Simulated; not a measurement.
Seven cases of atomisation energy of first-row species (electronic energies, kcal/mol); geometries: B3LYP-D3(BJ)/def2-TZVP. The cases were drawn at random from those of this class that have a high level and all functionals, leaving out states under which another spin lies or may lie. Left out are anions, K, Ca, elements past Kr, ionisation of Li, Na and Mg, pi-pi* triplets of linear molecules and other triplets made from a closed-shell parent. Runs that doubt their state, and full CI more than 15 mEh from coupled cluster, are set aside; a case stays where another high level and all functionals remain. AFQMC serves as high level only in triple zeta or larger, with a steady walk, a bar under 0.8 kcal/mol and agreement with other high levels or trials where they ran; where none ran, an unstable determinant or (outside 3d species) a high T1 diagnostic also bars it, so strongly correlated cases are thinned. No case was kept or dropped by the size of a functional's miss. High levels with a bar over 0.5 kcal/mol are left out too, and the seventh case lies inside the range of the six. Affinities count positive where energy is released, gaps as the second state minus the first. r2SCAN is by the program in def2-TZVPD. High levels: P = CCSD(T)/CBS(cc-pVQZ,cc-pV5Z) + [CCSDT(Q) - CCSD(T)]/cc-pVDZ + core + X2C; Q = CCSD(T)/CBS(cc-pVQZ,cc-pV5Z) + [CCSDT(Q) - CCSD(T)]/cc-pVQZ + [CCSDTQ - CCSDT(Q)]/cc-pVDZ + core + X2C; R = CCSD(T)/CBS(cc-pVQZ,cc-pV5Z) + [CCSDT(Q) - CCSD(T)]/cc-pVTZ + [CCSDTQ - CCSDT(Q)]/cc-pVDZ; S = CCSD(T)/CBS(cc-pVQZ,cc-pV5Z) + [CCSDT(Q) - CCSD(T)]/cc-pVTZ + [CCSDTQ - CCSDT(Q)]/cc-pVDZ + core + X2C; T = CCSD(T)/CBS(cc-pVQZ,cc-pV5Z) + [CCSDT(Q) - CCSD(T)]/cc-pVTZ + core + X2C; U = CCSD(T)/CBS(cc-pVTZ,cc-pVQZ) + [CCSDT(Q) - CCSD(T)]/cc-pVDZ + core + X2C. Radicals and triplets start from unrestricted determinants; spin-orbit coupling is neglected. Correlated methods leave the cores frozen. Rows without X2C or -DK are non-relativistic. CBS(X,Y): correlation extrapolated as X^-3, Hartree-Fock from the larger set (Q,5: extrapolated as (X+1)exp(-9√X)). A bracket is a step between two methods taken in the basis named. The functionals are non-relativistic, so their misses hold any scalar relativity. '+ core + X2C': CCSD(T) terms for core correlation (cc-pwCVTZ) and scalar relativity (cc-pVTZ-DK). For partners of very few electrons the exact lower level stands in for a higher one. The T1 diagnostic of O3 (O=[O+][O-], singlet) reaches 0.026 in the sets run. The restricted determinant of O3 (O=[O+][O-], singlet) is unstable towards broken spin symmetry in at least one set run. The UHF reference of CNO (N#C[O], doublet) is spin-contaminated (<S^2> up to 0.10 over the pure value in the sets run). The UHF reference of C2H2N ([C-]#[N+][CH2], doublet) is spin-contaminated (<S^2> up to 0.08 over the pure value in the sets run). The UHF reference of HBN ([B]=N, doublet) is spin-contaminated (<S^2> up to 0.10 over the pure value in the sets run).

```json
[
 {"case": "NCO (SMILES N#C[O], doublet)", "r2SCAN": "324.8", "level": "T", "high level": "317.6"},
 {"case": "CH2NO (SMILES [NH]C=O, doublet)", "r2SCAN": "449.6", "level": "U", "high level": "444.6"},
 {"case": "C2H6O2 (SMILES OCCO)", "r2SCAN": "906.1", "level": "U", "high level": "911.5"},
 {"case": "O3 (ozone, SMILES O=[O+][O-])", "r2SCAN": "151.6", "level": "R", "high level": "146.4"},
 {"case": "C2H2N (SMILES [CH2][N+]#[C-], doublet)", "r2SCAN": "492.2", "level": "P", "high level": "488.2"},
 {"case": "BNH (SMILES [B]=N, doublet)", "r2SCAN": "241.4", "level": "Q", "high level": "237.1"},
 {"case": "H2O2 (hydrogen peroxide, SMILES OO)", "r2SCAN": "266.3", "level": "S", "high level": "withheld"}
]
```

Task: Fit a straight line from r2SCAN to the high level over the first six rows by least squares, predict the seventh, and compare with the calculation.

Result: Means: r2SCAN 427.62, high level 424.23. Sxx = 355034, Sxy = 360226, slope 1.0146, intercept -9.63 kcal/mol; residual standard deviation 2.4 kcal/mol. Seventh row: 1.0146·(266.3) -9.63 = 260.6 kcal/mol. The calculation gave 269.2 kcal/mol: the line differs from it by -8.6, r2SCAN itself by -2.9.
